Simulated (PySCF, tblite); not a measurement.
# C4H5N: Lewis adducts, NMR shifts, part 4 of 4

tblite 0.8.0 and PySCF 2.14.0. Atoms count from 0.

## Step 25: NMR shifts: GIAO PBE0/pcSseg-1

Job settings and geometry (Å):

```
{"job": {"kind": "nmr", "xc": "PBE0", "basis": "pcSseg-1", "pop": false}, "charge": 0, "multiplicity": 1}
C      2.339775    -0.306779    -1.017176
C      1.305753    -0.443626    -0.380099
C      0.071988    -0.583914     0.399846
N     -1.102573    -0.130820    -0.353763
C     -1.771508     0.830420     0.150633
H      3.251280    -0.192441    -1.587331
H      0.191657    -0.050495     1.379930
H     -0.078821    -1.662298     0.637529
H     -2.670220     1.202266    -0.381192
H     -1.507662     1.335689     1.115287
```

Level: GIAO PBE0/pcSseg-1 NMR shielding, non-relativistic, gas phase.

What it wrote:

```text
coarse grid: 8512 points
cycle   1  E = -209.7282997223  dE =  4.724e-01  |g| = 3.519e-01  |ddm| = 2.920e+00
cycle   2  E = -209.7163767225  dE =  1.192e-02  |g| = 4.313e-01  |ddm| = 8.293e-01
cycle   3  E = -209.7579067708  dE = -4.153e-02  |g| = 1.267e-01  |ddm| = 4.069e-01
cycle   4  E = -209.7611600916  dE = -3.253e-03  |g| = 2.973e-02  |ddm| = 9.354e-02
cycle   5  E = -209.7613381901  dE = -1.781e-04  |g| = 1.112e-02  |ddm| = 3.044e-02
cycle   6  E = -209.7613624838  dE = -2.429e-05  |g| = 5.687e-03  |ddm| = 1.037e-02
cycle   7  E = -209.7613701131  dE = -7.629e-06  |g| = 1.030e-03  |ddm| = 4.178e-03
final grid: 82688 points
cycle   8  E = -209.7917324401  dE = -1.704e-05  |g| = 4.904e-03  |ddm| = 3.195e-02
cycle   9  E = -209.7917260905  dE =  6.350e-06  |g| = 7.139e-03  |ddm| = 1.006e-02
cycle  10  E = -209.7917376782  dE = -1.159e-05  |g| = 2.286e-03  |ddm| = 6.096e-03
cycle  11  E = -209.7917389405  dE = -1.262e-06  |g| = 2.019e-04  |ddm| = 1.549e-03
cycle  12  E = -209.7917389448  dE = -4.303e-09  |g| = 1.626e-04  |ddm| = 2.262e-04
cycle  13  E = -209.7917389506  dE = -5.726e-09  |g| = 1.959e-05  |ddm| = 1.058e-04
cycle  14  E = -209.7917389506  dE = -8.862e-11  |g| = 7.310e-06  |ddm| = 2.339e-05
converged SCF energy = -209.7917389506

GIAO shielding tensors (ppm)
atom      isotropic    diamagn.    paramagn.     s11        s22        s33       span
  0 C      104.116     257.180    -153.064     32.644     38.444    241.259    208.615
  1 C      100.461     263.389    -162.929      1.057      4.250    296.075    295.017
  2 C      125.243     245.504    -120.262     97.750    115.328    162.649     64.899
  3 N     -148.731     325.326    -474.056   -534.905   -158.695    247.409    782.314
  4 C       19.581     254.060    -234.478    -85.766     37.798    106.713    192.479
  5 H       28.801      31.996      -3.195     24.204     24.290     37.910     13.706
  6 H       27.435      29.132      -1.697     24.154     27.288     30.862      6.707
  7 H       26.282      26.479      -0.198     23.240     25.523     30.082      6.842
  8 H       23.763      27.855      -4.092     22.595     23.261     25.433      2.838
  9 H       23.538      29.620      -6.082     20.257     24.197     26.159      5.903
```

It took 9.8 s on 1 thread of Arm Neoverse N1, shared host; peak memory 0.53 GiB.

No reference compound was run at this level, so shieldings alone are listed. Atoms listed in one row are averaged.

```
 atoms                                    environment  σ (ppm)
    C4                                     C=N carbon     19.6
    C1                                  alkyne carbon    100.5
    C0                         terminal alkyne carbon    104.1
    C2                propargylic sp3 CH2 bonded to N    125.2
    H9                       hydrogen on a C=N carbon    23.54
    H8                       hydrogen on a C=N carbon    23.76
H6, H7  hydrogen on a propargylic sp3 CH2 bonded to N    26.86
    H5           hydrogen on a terminal alkyne carbon    28.80
    N3                                 imine nitrogen   -148.7
```

## Step 26: NMR shifts (C4H6N−): GIAO PBE0/pcSseg-1

Job settings and geometry (Å):

```
{"job": {"kind": "nmr", "xc": "PBE0", "basis": "pcSseg-1", "pop": false}, "charge": -1, "multiplicity": 1}
C      2.072775    -0.002961    -1.036540
C      1.206335    -0.418222    -0.259454
C     -0.018787    -0.805828     0.541812
N     -1.251659    -0.483838    -0.062298
C     -1.453706     0.915569    -0.058048
H      2.782731     0.376237    -1.757883
H      0.167159    -0.329189     1.586465
H      0.069867    -1.911904     0.725602
H     -2.486562     1.178955    -0.410789
H     -1.344421     1.426637     0.977778
H     -0.756069     1.555883    -0.708729
```

Method: GIAO PBE0/pcSseg-1 NMR shielding, non-relativistic, gas phase.

What it wrote:

```text
coarse grid: 9128 points
cycle   1  E = -210.2233069628  dE =  3.939e-01  |g| = 6.534e-01  |ddm| = 3.043e+00
cycle   2  E = -209.6815743011  dE =  5.417e-01  |g| = 1.524e+00  |ddm| = 1.218e+01
cycle   3  E = -210.3307373490  dE = -6.492e-01  |g| = 2.315e-01  |ddm| = 1.129e+01
cycle   4  E = -210.3427992935  dE = -1.206e-02  |g| = 1.111e-01  |ddm| = 3.562e-01
cycle   5  E = -210.3444673357  dE = -1.668e-03  |g| = 7.433e-02  |ddm| = 1.461e-01
cycle   6  E = -210.3458383749  dE = -1.371e-03  |g| = 9.204e-03  |ddm| = 7.272e-02
cycle   7  E = -210.3458594625  dE = -2.109e-05  |g| = 2.596e-03  |ddm| = 1.899e-02
cycle   8  E = -210.3458610779  dE = -1.615e-06  |g| = 5.422e-04  |ddm| = 3.735e-03
final grid: 88056 points
cycle   9  E = -210.3764735641  dE = -1.440e-05  |g| = 5.699e-03  |ddm| = 2.838e-02
cycle  10  E = -210.3764656588  dE =  7.905e-06  |g| = 8.040e-03  |ddm| = 2.733e-02
cycle  11  E = -210.3764817922  dE = -1.613e-05  |g| = 1.726e-03  |ddm| = 1.807e-02
cycle  12  E = -210.3764825139  dE = -7.217e-07  |g| = 2.696e-04  |ddm| = 2.182e-03
cycle  13  E = -210.3764825255  dE = -1.160e-08  |g| = 1.776e-04  |ddm| = 3.702e-04
cycle  14  E = -210.3764825330  dE = -7.431e-09  |g| = 2.652e-05  |ddm| = 2.270e-04
cycle  15  E = -210.3764825331  dE = -1.649e-10  |g| = 9.230e-06  |ddm| = 4.758e-05
converged SCF energy = -210.3764825331

GIAO shielding tensors (ppm)
atom      isotropic    diamagn.    paramagn.     s11        s22        s33       span
  0 C      120.651     258.618    -137.967     53.340     71.526    237.087    183.747
  1 C       82.591     272.330    -189.740    -29.238     -9.413    286.423    315.661
  2 C      121.068     238.930    -117.862     83.840    107.475    171.890     88.050
  3 N      207.486     325.664    -118.178    115.271    245.579    261.608    146.337
  4 C      127.953     242.589    -114.636     88.538    114.441    180.879     92.341
  5 H       29.498      33.471      -3.973     24.801     25.306     38.387     13.586
  6 H       27.115      26.349       0.765     19.842     29.066     32.436     12.595
  7 H       26.312      26.881      -0.570     21.224     26.834     30.877      9.653
  8 H       27.754      28.987      -1.233     24.331     25.895     33.035      8.704
  9 H       28.761      28.263       0.497     23.096     28.691     34.495     11.399
 10 H       27.548      29.210      -1.661     23.819     25.942     32.884      9.065
```

Run time: 12 s. Hardware: 1 thread of Arm Neoverse N1, shared host; peak memory 0.55 GiB.

No reference compound was run at this level, so shieldings alone are listed. Atoms listed in one row are averaged.

| atoms | environment | σ (ppm) |
| --- | --- | --- |
| C1 | alkyne carbon | 82.6 |
| C0 | terminal alkyne carbon | 120.7 |
| C2 | propargylic sp3 CH2 bonded to N | 121.1 |
| C4 | methyl carbon bonded to N | 128.0 |
| H6, H7 | hydrogen on a propargylic sp3 CH2 bonded to N | 26.71 |
| H8, H9, H10 | hydrogen on a methyl carbon bonded to N | 28.02 |
| H5 | hydrogen on a terminal alkyne carbon | 29.50 |
| N3 | nitrogen bonded to 2 C | 207.5 |

## Step 27: NMR shifts (C5H8N−): GIAO PBE0/pcSseg-1

Job settings and geometry (Å):

```
{"job": {"kind": "nmr", "xc": "PBE0", "basis": "pcSseg-1", "pop": false}, "charge": -1, "multiplicity": 1}
C      2.307147    -0.068663    -0.950737
C      1.330842    -0.316222    -0.235788
C      0.071895    -0.653627     0.525424
N     -1.161117    -0.478465    -0.146115
C     -1.637552     0.851569    -0.061896
H      3.089004     0.177380    -1.655889
H      0.164428    -0.065000     1.515261
H      0.220639    -1.730634     0.831143
H     -2.753074     0.867006    -0.235198
H     -1.499819     1.323348     0.984045
C     -1.048164     1.908619    -1.052192
H      0.037487     2.062309    -0.870994
H     -1.152163     1.534589    -2.095923
H     -1.558686     2.903466    -0.974564
```

With the program's defaults for keys left out, this is: GIAO PBE0/pcSseg-1 NMR shielding, non-relativistic, gas phase.

What it wrote:

```text
coarse grid: 11456 points
cycle   1  E = -249.4688547036  dE =  4.387e-01  |g| = 6.814e-01  |ddm| = 3.408e+00
cycle   2  E = -248.9373302652  dE =  5.315e-01  |g| = 1.527e+00  |ddm| = 1.226e+01
cycle   3  E = -249.5841469318  dE = -6.468e-01  |g| = 2.630e-01  |ddm| = 1.132e+01
cycle   4  E = -249.5999050592  dE = -1.576e-02  |g| = 1.037e-01  |ddm| = 3.827e-01
cycle   5  E = -249.6011450505  dE = -1.240e-03  |g| = 7.537e-02  |ddm| = 1.459e-01
cycle   6  E = -249.6025517797  dE = -1.407e-03  |g| = 1.102e-02  |ddm| = 7.088e-02
cycle   7  E = -249.6025790924  dE = -2.731e-05  |g| = 3.266e-03  |ddm| = 1.841e-02
cycle   8  E = -249.6025818296  dE = -2.737e-06  |g| = 5.690e-04  |ddm| = 5.366e-03
final grid: 110008 points
cycle   9  E = -249.6395867063  dE = -1.925e-05  |g| = 6.550e-03  |ddm| = 4.290e-02
cycle  10  E = -249.6395766108  dE =  1.010e-05  |g| = 9.158e-03  |ddm| = 3.391e-02
cycle  11  E = -249.6395977451  dE = -2.113e-05  |g| = 1.841e-03  |ddm| = 2.256e-02
cycle  12  E = -249.6395985585  dE = -8.134e-07  |g| = 3.266e-04  |ddm| = 2.645e-03
cycle  13  E = -249.6395985778  dE = -1.925e-08  |g| = 1.922e-04  |ddm| = 4.162e-04
cycle  14  E = -249.6395985864  dE = -8.568e-09  |g| = 4.193e-05  |ddm| = 2.792e-04
cycle  15  E = -249.6395985868  dE = -4.295e-10  |g| = 1.363e-05  |ddm| = 7.612e-05
converged SCF energy = -249.6395985868

GIAO shielding tensors (ppm)
atom      isotropic    diamagn.    paramagn.     s11        s22        s33       span
  0 C      120.476     260.222    -139.745     57.978     73.785    229.665    171.687
  1 C       71.363     271.539    -200.176    -48.533    -29.634    292.256    340.790
  2 C      122.039     238.619    -116.580     85.787    108.739    171.590     85.803
  3 N      170.099     326.317    -156.218     88.743    188.225    233.329    144.587
  4 C      111.659     240.073    -128.415     75.872     96.957    162.148     86.275
  5 H       29.574      33.975      -4.400     25.033     25.692     37.998     12.966
  6 H       27.482      26.551       0.931     21.585     29.116     31.746     10.162
  7 H       26.259      26.888      -0.629     20.831     26.832     31.114     10.284
  8 H       27.185      28.724      -1.539     21.700     27.448     32.408     10.708
  9 H       28.257      28.535      -0.278     22.620     29.139     33.012     10.392
 10 C      156.017     248.747     -92.731    135.791    154.804    177.455     41.664
 11 H       29.405      31.102      -1.697     25.059     30.007     33.150      8.091
 12 H       30.584      30.198       0.386     27.824     29.576     34.353      6.529
 13 H       30.653      29.511       1.142     27.274     28.568     36.117      8.843
```

Wall time 22 s (1 thread of Arm Neoverse N1, shared host); peak memory 0.8 GiB.

No reference compound was run at this level, so shieldings alone are listed. Atoms listed in one row are averaged.

| atoms | environment | σ (ppm) |
| --- | --- | --- |
| C1 | carbon bonded to 2 C | 71.4 |
| C4 | carbon bonded to C, N, 2 H | 111.7 |
| C0 | carbon bonded to C, H | 120.5 |
| C2 | carbon bonded to C, N, 2 H | 122.0 |
| C10 | carbon bonded to C, 3 H | 156.0 |
| H6, H7 | hydrogen on a carbon bonded to C, N | 26.87 |
| H8, H9 | hydrogen on a carbon bonded to C, N | 27.72 |
| H5 | hydrogen on a carbon bonded to C | 29.57 |
| H11, H12, H13 | hydrogen on a carbon bonded to C | 30.21 |
| N3 | nitrogen bonded to 2 C | 170.1 |

## Step 28: Spectra of the species

Job settings and geometry (Å):

```
{"job": {"kind": "la", "atoms": [4], "partners": ["H-", "CH3-"], "geom": {"xc": "BP86", "basis": "def2-SVP", "d3": "d3bj", "grid": 1}, "hess": 1, "level": {"xc": "wB97X", "basis": "ma-def2-SVP", "d3": "d3bj", "solvents": ["dichloromethane"]}, "spectra": true}, "charge": 0, "multiplicity": 1}
C      2.339775    -0.306779    -1.017176
C      1.305753    -0.443626    -0.380099
C      0.071988    -0.583914     0.399846
N     -1.102573    -0.130820    -0.353763
C     -1.771508     0.830420     0.150633
H      3.251280    -0.192441    -1.587331
H      0.191657    -0.050495     1.379930
H     -0.078821    -1.662298     0.637529
H     -2.670220     1.202266    -0.381192
H     -1.507662     1.335689     1.115287
```

What it wrote:

```text
nmr C#CCN=C +0: GIAO PBE0/pcSseg-1 NMR shielding, non-relativistic, gas phase
nmr C#CC[N-]C -1: GIAO PBE0/pcSseg-1 NMR shielding, non-relativistic, gas phase
nmr C#CC[N-]CC -1: GIAO PBE0/pcSseg-1 NMR shielding, non-relativistic, gas phase
```

Wall time 44 s (1 thread of Arm Neoverse N1, shared host); peak memory 0.8 GiB.

This step only lists the spectra that were run on the species above.

## Step 29: Summary of results

The summary covers parts 1 to 4.

```
                                                              quantity                                                                                   value
                             strongest single infrared mode (GFN2-xTB)                                                                   2850 cm⁻¹, 135 km/mol
                                          zero-point energy (GFN2-xTB)                                                                           47.1 kcal/mol
                                                           point group                                                                                      C1
                                  rotational constants (main isotopes)                                                                   19.84, 2.72, 2.59 GHz
                 binding enthalpy (−ΔH), H- (wB97X-D3(BJ)/ma-def2-SVP)                                                                            145.4 kJ/mol
               binding enthalpy (−ΔH), CH3- (wB97X-D3(BJ)/ma-def2-SVP)                                                                            217.4 kJ/mol
shieldings of C, H (PBE0/pcSseg-1, a mean where the table joins atoms)  C4 19.6, C1 100.5, C0 104.1, C2 125.2, H9 23.5, H8 23.8, H6 26.9, H5 28.8 ppm and more
```

What this shows: No mode is imaginary among the 24: a minimum at this level. The strongest single mode, at 2850 cm⁻¹, moves mainly H9. GFN2-xTB is a fitted tight-binding method: band positions and strengths are rough. Its intensities can rank the bands wrongly. Over 4 steps the energy fell by 0.146 eV; of the close pairs, C0–H5 changed most, 1.049 to 1.081 Å (BP86/def2-SVP). At wB97X-D3(BJ)/ma-def2-SVP the binding enthalpy (−ΔH) runs from 145.4 kJ/mol (H-) to 217.4 kJ/mol (CH3-). At PBE0/pcSseg-1: Shielding is most anisotropic at N3 (span 782 ppm, paramagnetic term -474 ppm).
